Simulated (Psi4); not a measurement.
# doublet [C3H4F2]+ at 5 levels

Wanted: a comparison of 5 runs (UHF/3-21G, U-revPBE/6-31G*, UB3LYP/6-31G*, UPBE0/6-31G*, UTPSSh/6-31G*) of doublet [C3H4F2]+. 

Program for the calculation: Psi4 1.11.

1 further run of the same task is left out (set aside as unsound or not needed).

## (1) The molecule

The species is [C3H4F2]+ (9 atoms), meant as a doublet with charge +1. SMILES of the parent species: `C/C(F)=C\F`. The shape is that of a PBE0-D4/def2-TZVP optimisation. That shape belongs to the parent species and isn't relaxed for this state.

Bond lengths: C1–C2 1.476 Å, C2–F3 1.346 Å, C2–C4 1.323 Å, C4–F5 1.339 Å, C1–H6 1.089 Å, C1–H7 1.093 Å, C1–H8 1.093 Å, C4–H9 1.082 Å. Some angles: C1–C2–F3 114.4°, C1–C2–C4 128.4°, F3–C2–C4 117.1°, C2–C4–F5 120.9°, C2–C1–H6 110.3°, C2–C1–H7 110.4°, C2–C1–H8 110.3°, C2–C4–H9 124.5°, F5–C4–H9 114.6°, H6–C1–H7 109.0°.

## (2) Energy and forces at UHF/3-21G (run 1)

The input, calc.in:

```
memory 2.2 GB

molecule system {
  1 2
  C
  C 1 R2
  F 2 R3 1 A3
  C 2 R4 3 A4 1 D4
  F 4 R5 2 A5 3 D5
  H 1 R6 2 A6 4 D6
  H 1 R7 6 A7 2 D7
  H 1 R8 6 A8 7 D8
  H 4 R9 2 A9 3 D9

  R2 = 1.475545
  R3 = 1.345748
  A3 = 114.44347
  R4 = 1.322829
  A4 = 117.1421
  D4 = -179.99982
  R5 = 1.339409
  A5 = 120.89604
  D5 = -179.99975
  R6 = 1.088903
  A6 = 110.27073
  D6 = 0.06328
  R7 = 1.093322
  A7 = 109.00429
  D7 = 121.28597
  R8 = 1.093431
  A8 = 109.00441
  D8 = 117.43614
  R9 = 1.081599
  A9 = 124.54703
  D9 = 0.00456
  units angstrom
  symmetry c1
}

set basis 3-21G
set reference uhf
set puream true
set e_convergence 1e-09
set d_convergence 1e-08
set scf_type pk
set maxiter 100

e, wfn = gradient('scf', return_wfn=True)
oeprop(wfn, 'MULLIKEN_CHARGES', 'LOWDIN_CHARGES', 'WIBERG_LOWDIN_INDICES', title='SCF')
print_variables()
```

Command:

```sh
$ psi4 -n 1 calc.in calc.out
```

calc.out:

```text
[...]
  Running in c1 symmetry.
[...]
  Nuclear repulsion =  172.975190495798955
[...]
  Multiplicity = 2
[...]
  Nalpha       = 20
  Nbeta        = 19
[...]
    Number of basis functions: 53
[...]
   @UHF iter   1:  -312.63474351588070   -3.91094e-01   7.40858e-03 DIIS/ADIIS
[...]
   @UHF iter  17:  -312.73088664714345   -1.42109e-12   5.20664e-09 DIIS
[...]
   @S^2 Observed:                7.545464682E-01
[...]
    Orbital Energies [Eh]
    ---------------------
    Alpha Occupied:
       1A    -26.485391     2A    -26.483797     3A    -11.632292
       4A    -11.614371     5A    -11.418334     6A     -1.919338
       7A     -1.910644     8A     -1.425441     9A     -1.259511
      10A     -1.090934    11A     -1.047086    12A     -1.003906
      13A     -1.002788    14A     -0.962120    15A     -0.930242
      16A     -0.894658    17A     -0.823806    18A     -0.822541
      19A     -0.795717    20A     -0.700947
    Alpha Virtual:
      21A     -0.147351    22A     -0.001932    23A      0.068436
      24A      0.092928    25A      0.122777    26A      0.136359
[...]
  @UHF Final Energy:  -312.73088664714345
   => Energetics <=
    Nuclear Repulsion Energy =            172.9751904957989552
    One-Electron Energy =                -764.0058674058764154
    Two-Electron Energy =                 278.2997902629339819
    Total Energy =                       -312.7308866471434499
  UHF NO Occupations:
  HONO-2 :   18  A 1.9996534
  HONO-1 :   19  A 1.9991804
[...]
 Multipole Moments:
 ------------------------------------------------------------------------------------
     Multipole            Electronic (a.u.)      Nuclear  (a.u.)        Total (a.u.)
 ------------------------------------------------------------------------------------
 L = 1.  Multiply by 2.5417464519 to convert [e a0] to [Debye]
 Dipole X            :         -0.0002533            0.0002016           -0.0000517
 Dipole Y            :          0.8549022           -0.9207220           -0.0658198
 Dipole Z            :          4.2813350           -4.4237966           -0.1424615
 Magnitude           :                                                    0.1569316
[...]
  -Total Gradient:
     Atom            X                  Y                   Z
    ------   -----------------  -----------------  -----------------
       1       -0.000098460782    -0.021726107123    -0.000192775795
       2        0.000008339585     0.104230735962     0.057398006240
       3        0.000002460603    -0.037130431172     0.003893809220
       4       -0.000006869878    -0.090121222959    -0.058633440213
       5        0.000000583433     0.034288240274    -0.003942369304
       6        0.000015661326     0.006293691992    -0.000217280157
       7       -0.003297972594     0.001066375449    -0.003640696272
       8        0.003372617466     0.001020471884    -0.003666721649
       9        0.000003640840     0.002078245694     0.009001467929
[...]
  Mulliken Charges: (a.u.)
   Center  Symbol    Alpha    Beta     Spin     Total
       1     C     3.32525  3.39123 -0.06598 -0.71647
       2     C     2.93322  2.58136  0.35187  0.48542
       3     F     4.66576  4.60891  0.05686 -0.27467
       4     C     3.12707  2.54262  0.58445  0.33031
       5     F     4.66592  4.60018  0.06575 -0.26610
       6     H     0.34259  0.34123  0.00135  0.31618
       7     H     0.33481  0.30592  0.02889  0.35927
       8     H     0.33480  0.30596  0.02884  0.35923
       9     H     0.27057  0.32259 -0.05202  0.40684
   Total alpha = 20.00000, Total beta = 19.00000, Total charge =  1.00000
[...]
```

It took 1.4 s on 1 thread of Intel Xeon 6975P-C (Granite Rapids), shared host; peak memory 0.19 GiB.

## (3) Energy and forces at U-revPBE/6-31G(d) (spherical functions) (run 2)

The input, input.inp:

```
memory 2200 MB

molecule {
  1 2
  C
  C 1 1.475545
  F 2 1.345748 1 114.44347
  C 2 1.322829 3 117.1421 1 -179.99982
  F 4 1.339409 2 120.89604 3 -179.99975
  H 1 1.088903 2 110.27073 4 0.06328
  H 1 1.093322 6 109.00429 2 121.28597
  H 1 1.093431 6 109.00441 7 117.43614
  H 4 1.081599 2 124.54703 3 0.00456
  symmetry c1
}

set reference uks
set puream true
set e_convergence 1e-09
set d_convergence 1e-08
set scf_type pk
set dft_radial_points 99
set dft_spherical_points 590
set maxiter 100

E, wfn = gradient('revpbe/6-31G*', return_wfn=True)
oeprop(wfn, 'MULLIKEN_CHARGES', 'WIBERG_LOWDIN_INDICES', 'QUADRUPOLE', title='REVPBE')
```

Command:

```sh
$ psi4 input.inp input.out -n 1
```

input.out:

```text
[...]
  Running in c1 symmetry.
[...]
  Nuclear repulsion =  172.975190495798955
[...]
  Multiplicity = 2
[...]
  Nalpha       = 20
  Nbeta        = 19
[...]
    Number of basis functions: 78
[...]
   @UKS iter   1:  -315.75309344640624    1.37628e-01   7.50251e-03 ADIIS/DIIS
[...]
   @UKS iter  14:  -315.93055019625189   -1.13687e-12   3.27779e-09 DIIS
[...]
   @S^2 Observed:                7.514430470E-01
[...]
  @UKS Final Energy:  -315.93055019625189
   => Energetics <=
    Nuclear Repulsion Energy =            172.9751904957989552
    One-Electron Energy =                -767.2686717421127014
    Two-Electron Energy =                 316.5923330645254055
    DFT Exchange-Correlation Energy =     -38.2294020144635880
    Empirical Dispersion Energy =           0.0000000000000000
    VV10 Nonlocal Energy =                  0.0000000000000000
    Total Energy =                       -315.9305501962518861
[...]
  -Total Gradient:
     Atom            X                  Y                   Z
    ------   -----------------  -----------------  -----------------
       1       -0.000097498844    -0.016310978340    -0.011525305969
       2        0.000005533551     0.103553689274     0.074600069702
       3        0.000002715299    -0.025552110655    -0.001134400096
       4       -0.000004997039    -0.099943042987    -0.055119207977
       5        0.000000947636     0.029423731818    -0.006234956408
       6        0.000003069763    -0.006862141219     0.004829212491
       7        0.007392188384     0.007909395608     0.002906576194
       8       -0.007304024677     0.007890622902     0.002877280810
       9        0.000002069144    -0.000105814211    -0.011162769442
[...]
 Multipole Moments:
 ------------------------------------------------------------------------------------
     Multipole            Electronic (a.u.)      Nuclear  (a.u.)        Total (a.u.)
 ------------------------------------------------------------------------------------
 L = 1.  Multiply by 2.5417464519 to convert [e a0] to [Debye]
 Dipole X            :         -0.0002812            0.0002016           -0.0000796
 Dipole Y            :          0.8955864           -0.9207220           -0.0251355
 Dipole Z            :          4.2092375           -4.4237966           -0.2145591
 Magnitude           :                                                    0.2160264
 L = 2.  Multiply by 1.3450342976 to convert [e a0^2] to [Debye ang]
 Quadrupole XX       :        -23.5755678            5.5748522          -18.0007156
 Quadrupole XY       :          0.0003269           -0.0003258            0.0000011
[...]
  Mulliken Charges: (a.u.)
   Center  Symbol    Alpha    Beta     Spin     Total
       1     C     3.30286  3.30198  0.00089 -0.60484
       2     C     2.90406  2.62387  0.28019  0.47207
       3     F     4.62635  4.51390  0.11245 -0.14024
       4     C     3.09776  2.66550  0.43226  0.23674
       5     F     4.62597  4.48838  0.13759 -0.11435
       6     H     0.36934  0.37055 -0.00121  0.26011
       7     H     0.36523  0.33483  0.03040  0.29994
       8     H     0.36522  0.33488  0.03034  0.29989
       9     H     0.34321  0.36611 -0.02290  0.29068
   Total alpha = 20.00000, Total beta = 19.00000, Total charge =  1.00000
[...]
```

Run time: 21 s. Hardware: 1 thread of Intel Xeon 6975P-C (Granite Rapids), shared host; peak memory 1.3 GiB.

Runs 3 to 4 aren't shown in full; the table further down has their settings and results.

## (4) Energy and forces at UTPSSh/6-31G(d) (spherical functions) (run 5)

The input, job.in:

```
memory 2200 mb

molecule mol {
  1 2
  C     -0.15798110    -1.71133598    -1.33622534
  C      0.87607703     0.36622892     0.20957063
  F      3.40887696     0.57939003     0.12698960
  C     -0.36055974     2.00651120     1.63404618
  F     -2.88353309     1.92411914     1.81942831
  H     -2.20890087    -1.76519317    -1.17786629
  H      0.61283818    -3.52377230    -0.71204880
  H      0.35715824    -1.45527809    -3.32081572
  H      0.52326516     3.49202491     2.72479610
  units bohr
  symmetry c1
}

set basis 6-31G*
set reference uks
set puream true
set e_convergence 1e-09
set d_convergence 1e-08
set scf_type pk
set dft_radial_points 99
set dft_spherical_points 590
set maxiter 100

energy_value, wavefunction = gradient('tpssh', return_wfn=True)
oeprop(wavefunction, 'QUADRUPOLE', 'DIPOLE', 'MULLIKEN_CHARGES')
```

Command:

```sh
$ psi4 -n 1 job.in job.out
```

job.out:

```text
[...]
  Running in c1 symmetry.
[...]
  Nuclear repulsion =  172.975178916592711
[...]
  Multiplicity = 2
[...]
  Nalpha       = 20
  Nbeta        = 19
[...]
    Number of basis functions: 78
[...]
   @UKS iter   1:  -315.91051815127508    1.97286e-02   6.21950e-03 ADIIS/DIIS
[...]
   @UKS iter  15:  -316.02996556984237   -7.38964e-13   4.16075e-09 DIIS
[...]
   @S^2 Observed:                7.520615845E-01
[...]
  @UKS Final Energy:  -316.02996556984237
   => Energetics <=
    Nuclear Repulsion Energy =            172.9751789165927107
    One-Electron Energy =                -767.2824721576477032
    Two-Electron Energy =                 312.9601932520861283
    DFT Exchange-Correlation Energy =     -34.6828655808734680
    Empirical Dispersion Energy =           0.0000000000000000
    VV10 Nonlocal Energy =                  0.0000000000000000
    Total Energy =                       -316.0299655698423749
[...]
  -Total Gradient:
     Atom            X                  Y                   Z
    ------   -----------------  -----------------  -----------------
       1        0.011501496482    -0.009486741620    -0.008546757891
       2       -0.071788867032     0.079554443379     0.070253759399
       3        0.035504404148    -0.006472983595    -0.008668407163
       4        0.073479841283    -0.066991007144    -0.060453596848
       5       -0.040923939798     0.003597106549     0.006920493727
       6        0.002459156907     0.001054485115     0.000581812520
       7       -0.004969480585     0.002998789660    -0.000934668041
       8       -0.004497675899    -0.000664213794     0.003623198329
       9       -0.000756213661    -0.003534727873    -0.002732963276
[...]
 Multipole Moments:
 ------------------------------------------------------------------------------------
     Multipole            Electronic (a.u.)      Nuclear  (a.u.)        Total (a.u.)
 ------------------------------------------------------------------------------------
 L = 1.  Multiply by 2.5417464519 to convert [e a0] to [Debye]
 Dipole X            :          0.7415795           -0.7884857           -0.0469063
 Dipole Y            :          3.3819248           -3.5230051           -0.1410804
 Dipole Z            :          2.6102367           -2.7174307           -0.1071940
 Magnitude           :                                                    0.1832878
 L = 2.  Multiply by 1.3450342976 to convert [e a0^2] to [Debye ang]
 Quadrupole XX       :       -207.7373890          189.6754823          -18.0619066
 Quadrupole XY       :         33.4998833          -33.4145449            0.0853384
[...]
  Mulliken Charges: (a.u.)
   Center  Symbol    Alpha    Beta     Spin     Total
       1     C     3.30029  3.31228 -0.01199 -0.61257
       2     C     2.90006  2.59810  0.30196  0.50184
       3     F     4.63848  4.53706  0.10142 -0.17553
       4     C     3.09802  2.64827  0.44975  0.25371
       5     F     4.63689  4.51382  0.12306 -0.15071
       6     H     0.36758  0.36848 -0.00091  0.26394
       7     H     0.36349  0.33354  0.02995  0.30298
       8     H     0.36348  0.33359  0.02989  0.30293
       9     H     0.33172  0.35487 -0.02315  0.31341
   Total alpha = 20.00000, Total beta = 19.00000, Total charge =  1.00000
[...]
```

It took 54 s on 1 thread of Intel Xeon 6975P-C (Granite Rapids), shared host; peak memory 1.5 GiB.

## (5) All runs side by side

```tsv
run	level	integration grid	energy (Eh)	HOMO energy (eV)	LUMO energy (eV)	⟨S²⟩	wall time
1	UHF/3-21G	–	-312.730887	-19.07	-7.96	0.755	1.4 s
2	U-revPBE/6-31G* (spherical functions)	99 radial × 590 angular	-315.930550	-13.75	-12.64	0.751	21 s
3	UB3LYP/6-31G* (spherical functions)	99 radial × 590 angular	-316.021159	-15.07	-12.11	0.752	20 s
4	UPBE0/6-31G* (spherical functions)	99 radial × 590 angular	-315.691347	-15.41	-11.84	0.752	22 s
5	UTPSSh/6-31G* (spherical functions)	99 radial × 590 angular	-316.029966	-14.59	-12.29	0.752	54 s
```

## (6) Outcome

| quantity | value |
| --- | --- |
| run 5: total energy | -316.02997 Eh |
| run 5: HOMO energy (highest over α and β) | -14.59 eV |
| run 5: LUMO energy (lowest over α and β) | -12.29 eV |
| run 5: ⟨S²⟩ | 0.752 |
| run 5: largest force on an atom | 6.589 eV/Å |

What this shows: Totals of different functionals can't be ranked against each other. All runs together took 2 min, the longest 54 s.
